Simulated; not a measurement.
Ideal-gas functions of CH₃BO, SMILES `[BH3-]C#[O+]` at 400 K and 1 bar, from a frequency run at PBE0-D4/def2-TZVP.

Molar mass 41.85 g/mol, point group C3v (symmetry number 3), electronic degeneracy 1, moments of inertia 4.142, 56.725, 56.725 u Å². Harmonic wavenumbers (cm⁻¹, unscaled): 299, 299, 782, 811, 811, 1083, 1101, 1101, 2246, 2467, 2549, 2549.

Use S(trans) = R[1.5 ln M + 2.5 ln T − 1.1517]; rotational temperatures θ = 24.2544 K / I; S(rot) = R[ln(√π/σ · √(T³/θAθBθC)) + 1.5]; for each mode x = 1.438777 ν̃/T, S = R[x/(eˣ − 1) − ln(1 − e⁻ˣ)] and H = RT x/(eˣ − 1); 1 cm⁻¹ = 0.0119627 kJ/mol; R = 8.31446 J/(mol·K).

Task: By hand: the entropy, in J/(mol·K).

Result: Translation 161.5. Rotation: θ = 5.8557, 0.4276, 0.4276 K, giving 82.5. Vibration, mode by mode: 8.10, 8.10, 2.01, 1.85, 1.85, 0.84, 0.80, 0.80, 0.02, 0.01, 0.01, 0.01, in all 24.4. Electronic 0.0. Sum 268.4 J/(mol·K).

Task: By hand: H − E and G − E in kJ/mol, counted from the electronic energy.

Result: Zero-point energy ½ × 16098 × 0.0119627 = 96.3; thermal vibration 6.2; translation, rotation and pV give 4 RT = 13.3. H − E = 115.8 kJ/mol, and G − E = 115.8 − 400 × 268.4/1000 = 8.4 kJ/mol.

Vibration gives 9 % of the entropy.

Wall-clock times of runs on this molecule (6 atoms): PBE0-D4/def2-TZVP relaxation, 3.9 s; PBE0-D4/def2-TZVP vibrational analysis, 12 s. They ran on 4 threads of Arm Neoverse V2. The hosts were shared, and the program was a development build.
